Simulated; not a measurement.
Input file:

```yaml
crystal:
  periodic: [false, false, false]
  atoms:
    - {symbol: B, position_ang: [0.000000, -0.185227, 0.772970]}
    - {symbol: N, position_ang: [0.000000, 0.087426, -0.705019]}
    - {symbol: H, position_ang: [0.000000, 0.771807, 1.506451]}
basis:
  gaussian: {orbitals: STO-3G}
total_charge: 1
magnetization: {spin_polarized: false, initial_magnetization: 4}
correlation: {method: ccsd_t, frozen_orbitals: {B: 0}}
```

```sh
$ dft run in.yaml --threads 1 --pin off --events-out ev --progress --plain --max-ram 2393MiB
```

Question: What does the program do with this input?

Answer: Refused. The input was made wrong on purpose (wrong frozen-orbital counts), so the run isn't a sound calculation of what was asked.
```
Error: "frozen_orbitals" has no count for N
```

Run time: the CCSD(T)/STO-3G run behind this (3 atoms in its input) lasted 0.03 s of wall time on one thread of Arm Neoverse V1. The host was shared with other jobs. The program was a development build.
